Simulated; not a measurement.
`CCC(=N)F` → 3 C• + F• + 6 H• + N•  (atomization)

Gas-phase electronic energies from the program, PBE0-D4/def2-TZVP geometries. CCSD(T)/CBS adds triple-zeta CCSD(T) − MP2 to the extrapolated MP2 energy (def2 sets, frozen cores). This one scheme is used for every species, atoms too. For atomizations the MP2-based limit and the directly extrapolated one differ by several kJ/mol either way, and by 10 to 25 for some Ge, Se and Sn compounds, so smaller differences from it don't rank the levels. DFT in def2-TZVPP. Open shells (•) are unrestricted, without spin–orbit coupling. Spin–orbit coupling would lower the free atoms: a little for C, F. Each species was taken in one conformer, which may not be the lowest.

CCSD(T)/CBS gives +4409.5 kJ/mol.

Q: Another level gave +4382.9 kJ/mol. Which?
A. B2PLYP/def2-TZVPP
B. HF/def2-TZVPP
C. PBE/def2-TZVPP
D. PBE0/def2-TZVPP

A: A. B2PLYP 4382.9, PBE 4540.5, PBE0 4436.9, HF/def2-TZVPP 3160.7 kJ/mol.

Q: What do rigid-rotor, harmonic-oscillator terms from PBE0-D4/def2-TZVP frequencies (298.15 K, 1 bar) make of the CCSD(T)/CBS value? (Estimate.)

A: The calculation gave: ΔZPE = -237.2 kJ/mol, ΔH = +4223.2 kJ/mol, ΔS = 1163 J/(mol·K), ΔG = +3876.4 kJ/mol. Open shells count their whole term as degenerate.

Largest T1 diagnostic among the species: 0.012.

At CCSD(T), def2-SVP lies −196.8 kJ/mol from the extrapolated value and def2-TZVPP −110.9 kJ/mol: correlation converges slowly with the basis, and small sets miss more of it in the bonded molecule than in its fragments. From BLYP to BHLYP (50 % exact exchange), in def2-TZVPP and without D4, ΔE moves by −151.1 kJ/mol: exact exchange takes away binding that semilocal exchange gives to molecules. In def2-TZVPP, CCSD(T) changes the Hartree–Fock value by +1137.9 kJ/mol (the triples alone add +71.7 kJ/mol) and MP2 changes it by +1218.4 kJ/mol; breaking electron pairs costs correlation energy, which Hartree–Fock lacks.

Wall-clock times of runs on species here (11 atoms): PBE0-D4/def2-TZVPP single point, 2.1 s; CCSD(T)/def2-SVP single point, 4.6 s; PBE0-D4/def2-TZVP relaxation, 24 s; PBE0-D4/def2-TZVP vibrational analysis, 2 min; CCSD(T)/def2-TZVPP single point, 2.3 min. They ran on 4 threads of Arm Neoverse V1. The hosts were shared with other jobs. The program was a development build.
